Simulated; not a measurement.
Conformers of C$_{4}$H$_{8}$S, SMILES `C=CSCC`, each relaxed with PBE0-D4/def2-TZVP. CBS adds the triple-zeta coupled-cluster correction to the MP2 limit.

Not all of them had a frequency check.

Conformer A:

```xyz
13

C     1.760    1.553    1.136
C     0.887    1.129    0.229
S     1.135   -0.254   -0.803
C    -0.579   -0.708   -1.153
C    -1.316   -1.296    0.033
H     1.584    2.472    1.680
H     2.675    1.012    1.348
H    -0.029    1.684    0.039
H    -1.091    0.175   -1.547
H    -0.511   -1.428   -1.972
H    -0.812   -2.193    0.397
H    -1.364   -0.583    0.858
H    -2.339   -1.563   -0.245
```

Conformer B:

Cartesian coordinates in Å:
```
C 2.833 -0.218 -0.766
C 1.712 -0.019 -0.083
S 0.186 0.416 -0.803
C -0.958 -0.120 0.493
C -2.369 0.288 0.121
H 3.764 -0.412 -0.246
H 2.862 -0.181 -1.849
H 1.709 -0.069 1.003
H -0.656 0.346 1.434
H -0.884 -1.203 0.605
H -3.070 -0.030 0.896
H -2.451 1.372 0.013
H -2.678 -0.170 -0.820
```

Conformer C:

```xyz
13

C    -0.196    1.876    0.471
C     0.769    1.581   -0.396
S     1.489    0.049   -0.780
C     0.553   -1.115    0.228
C    -0.818   -1.452   -0.327
H    -0.511    2.905    0.596
H    -0.696    1.132    1.078
H     1.230    2.372   -0.981
H     0.498   -0.717    1.245
H     1.186   -2.004    0.271
H    -0.732   -1.919   -1.309
H    -1.338   -2.148    0.338
H    -1.435   -0.559   -0.434
```

(1) Which is lowest in electronic energy at CCSD(T)/CBS (frozen core, def2 sets), and by how much? (Best estimate.)

(2) Give the energies relative to C (kJ/mol) with PBE-D4/def2-TZVPP, r2SCAN-D4/def2-TZVPP, ωB97M-V/def2-TZVPP, HF/def2-TZVPP, SCS-MP2/def2-TZVPP, CCSD(T)/def2-TZVPP, HF/CBS(def2). (Best estimate.)

## Answers

(1) The calculation gave: C; A lies 3.2 kJ/mol higher, B lies 5.9 kJ/mol higher.

(2) The program gave:
| level | A | B |
| --- | --- | --- |
| PBE-D4/def2-TZVPP | 4.1 | 7.2 |
| r2SCAN-D4/def2-TZVPP | 4.1 | 6.9 |
| ωB97M-V/def2-TZVPP | 2.8 | 5.8 |
| HF/def2-TZVPP | -2.1 | -1.7 |
| SCS-MP2/def2-TZVPP | 2.1 | 4.8 |
| CCSD(T)/def2-TZVPP | 3.0 | 5.8 |
| HF/CBS(def2) | -2.2 | -1.7 |

Wall-clock times of runs on species here (13 atoms): PBE0-D4/def2-TZVPP single point (3 runs), 3.7 to 15 s each on 2 to 4 threads, plus one NVIDIA H100 GPU for 2 of the runs; r2SCAN-D4/def2-TZVPP single point (3 runs), 5.5 to 17 s each on 2 to 4 threads, plus one NVIDIA H100 GPU for 2 of the runs; CCSD(T)/def2-TZVPP single point (3 runs), 18 s to 3.1 min each on 2 to 4 threads, plus one NVIDIA H100 GPU for 2 of the runs; PBE0-D4/def2-TZVP vibrational analysis, 2.7 min on 4 threads. The processor was AMD EPYC 7R13. The hosts and some GPUs were shared, so the times are rough. The program was a development build.
